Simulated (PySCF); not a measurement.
Cost against size for one kind of job: PBE0-D3(BJ)/def2-SVP geometry optimisation, gas phase in PySCF 2.14.0; work: geometry optimisation from a GFN2-xTB start shaken at random. Hardware: one thread, Intel Xeon Platinum 8488C (x86_64), on a shared host. The host was shared with other jobs, so the times are rough. Peak memory is the resident size of the whole Python process, interpreter and libraries included.

| species (SMILES) | atoms | electrons | basis functions | SCF cycles | gradient evaluations | wall time | peak memory |
| --- | --- | --- | --- | --- | --- | --- | --- |
| [Na][Na] | 2 | 22 | 30 | 20 | 5 | ? | ? |
| [SiH3]O[C@@H]1CC[Se]1 | 14 | 82 | 146 | 46 | 7 | 61 s | 0.58 GiB |
| C[O][Bi]([O]C)[O]C | 16 | 134 | 155 | 114 | 15 | ? | ? |
| C=C[C@@H]1[C@@H]2C[C@H]3[C@@H]2[C@@H]13 | 18 | 58 | 162 | 72 | 10 | 1.7 min | 0.76 GiB |
| C[Si](C)(C)Oc1cnoc1 | 21 | 84 | 199 | 50 | 7 | ? | ? |

Estimate the withheld figures.

`[Na][Na]`: 1.4 s, 0.22 GiB; `C[O][Bi]([O]C)[O]C`: 3.1 min, 0.62 GiB; `C[Si](C)(C)Oc1cnoc1`: 2.7 min, 0.91 GiB.

With all rows, how does the wall time grow with the number of basis functions N?

A straight line through log(time) against log(N) has slope 2.6 between N = 30 and 199, and the rows scatter about it by a factor of about 1.5 (standard error of the fit). This is a fit to these rows, whose iteration counts differ, not the method's formal scaling.
